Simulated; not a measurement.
Program: an electronic-structure code. Geometries: PBE0-D4/def2-TZVP. ΔE: electronic, gas phase. CCSD(T)/CBS adds triple-zeta CCSD(T) − MP2 to the extrapolated MP2 energy (def2 sets, frozen cores). This one scheme is used for every species. Functionals use def2-TZVPP. B3LYP here is the variant with VWN-RPA as its local correlation; programs differ in this. HSE06 is defined as in plane-wave codes. Triplets are unrestricted, without spin–orbit coupling. Each species was taken in one conformer, which may not be the lowest.

Reaction (formal loss of a carbene): `CNC(O)(F)F` → `[CH2]` (triplet) + `NC(O)(F)F`

| level | ΔE (eV) | difference from CCSD(T)/CBS |
| --- | --- | --- |
| PBE-D4 | 4.30 | 0.06 |
| B3LYP-D4 | 4.17 | -0.07 |
| HSE06-D4 | 4.21 | -0.03 |
| ωB97X-V | 4.37 | 0.13 |
| revPBE | 3.96 | -0.28 |
| B3LYP | 4.07 | -0.17 |
| r2SCAN0 | 3.94 | -0.30 |
| MP2/def2-SVP | 4.18 | -0.06 |
| CCSD(T)/def2-TZVPP | 4.13 | -0.11 |
| SCS-MP2/def2-QZVPP | 4.34 | 0.10 |
| CCSD(T)/CBS | 4.24 | 0 |

Largest T1 diagnostic among the species: 0.011.

At CCSD(T), def2-SVP lies −0.12 eV from the extrapolated value and def2-TZVPP −0.11 eV. Leaving LDA and LC-ωPBE aside and taking each functional with its dispersion term where it has one, the values, not all of them listed here, spread over 0.41 eV, from r2SCAN0-D4 to ωB97X-V. LDA lies +0.79 eV from PBE without D4. In def2-TZVPP, CCSD(T) changes the Hartree–Fock value by +1.40 eV (the triples alone add +0.12 eV) and MP2 changes it by +1.50 eV.

CCSD(T)/CBS has its own doubt, a few kJ/mol and more with outer-core shells, so smaller differences from it don't rank the levels.

Wall times of runs on species here (3 to 11 atoms): LC-wPBE/def2-TZVPP single point (3 runs), 0.55 to 2.6 s each; CCSD(T)/def2-SVP single point (3 runs), 0.46 to 10 s each; wB97X-V/def2-TZVPP single point (3 runs), 0.96 to 8 s each; CCSD(T)/def2-TZVPP single point (3 runs), 1 s to 5.2 min each. They ran on 2 to 4 threads of AMD EPYC 7R13 or Arm Neoverse V1 (where recorded). Some hosts were shared with other jobs. The program was a development build.
